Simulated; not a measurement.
A structure relaxed at PBE0-D4/def2-TZVP, charge 0, multiplicity 1:

Cartesian coordinates in Å:
```
C -1.285 -0.784 1.166
C -0.287 -0.171 0.266
C 0.178 -0.489 -0.968
C 1.147 0.503 -1.306
C 1.197 1.348 -0.253
O 0.332 0.952 0.710
H -2.102 -0.091 1.385
H -1.705 -1.673 0.698
H -0.835 -1.075 2.119
H -0.134 -1.331 -1.565
H 1.727 0.575 -2.213
H 1.767 2.236 -0.041
```

Task: Give its formula and SMILES.

Result: C5H6O, `Cc1ccco1`.

Task: Point group (tolerance 0.08 Å, 0.16 Å for H)?

Result: Cs.

Task: Summarise the bond lengths by kind.

Result: 4 × C–C 1.351 to 1.477 Å; 6 × C–H 1.077 to 1.094 Å; 2 × C–O 1.354 to 1.356 Å.

Program: an electronic-structure code.

Wall-clock time of a run on this molecule: PBE0-D4/def2-TZVP vibrational analysis, 82 s. It ran on one NVIDIA H100 GPU, with 2 threads of AMD EPYC 7R13. Shared host and GPU; development build.
